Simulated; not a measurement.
Ni (P6₃/mmc, No. 194; start mp-10257; another form than the element's usual one) was calculated with PBEsol (PAW).

Settings: plane-wave cutoff 500 eV, 36×36×18 k mesh (along the axes of the cell as run), Fermi–Dirac smearing 0.1 eV, spin-polarised start, scalar-relativistic PAW data made under PBE.

Cell (relaxed at this level):

Space group P6₃/mmc (No. 194); a = b = 2.4497 Å, c = 4.0137 Å, α = β = 90.00°, γ = 120.00°

```
atom  site  symmetry       x       y       z
----  ----  --------  ------  ------  ------
Ni      2c      -6m2  0.3333  0.6667  0.2500
```

**Question.** What does this level give for the magnetic moment per atom (the cell's total over its atoms)?

**Answer.** 
magnetic moment per atom (the cell's total over its atoms): 0.62 μB

The run finds no gap.

Note: the magnetic order was assumed, not searched for or taken from measurement; the relaxation could not lower the start's symmetry, so the cell can be a saddle point above a distorted one.

Moments are spin moments.

The computed numbers hold no vibrational or temperature effects.

The result took very roughly 13 core-minutes.

A start named mp-… is a Materials Project structure, which can be a computed phase never made.
